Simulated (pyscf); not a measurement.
Structures and frequencies: ωB97X-D3(BJ)/def2-SVP in PySCF.

**Question.** O=Cr(=O)(Cl)–Cl + H₂S → O=Cr(=O)(SH)–Cl + hydrogen chloride (HCl)
Surface: singlet. Broken: Cl–Cr, H–S. Formed: Cr–S, Cl–H. Give ΔE‡ and ΔE from ωB97M-D3(BJ)/def2-TZVP, relative to the separated reactants.

**Answer.** ΔE‡ = 88.1 kJ/mol, ΔE = +8.1 kJ/mol. Zero-point energy shifts the barrier by -1.3 kJ/mol. It is a four-centre exchange, with an imaginary mode of 507i cm⁻¹. One saddle was located; it need not be the lowest between these sides.
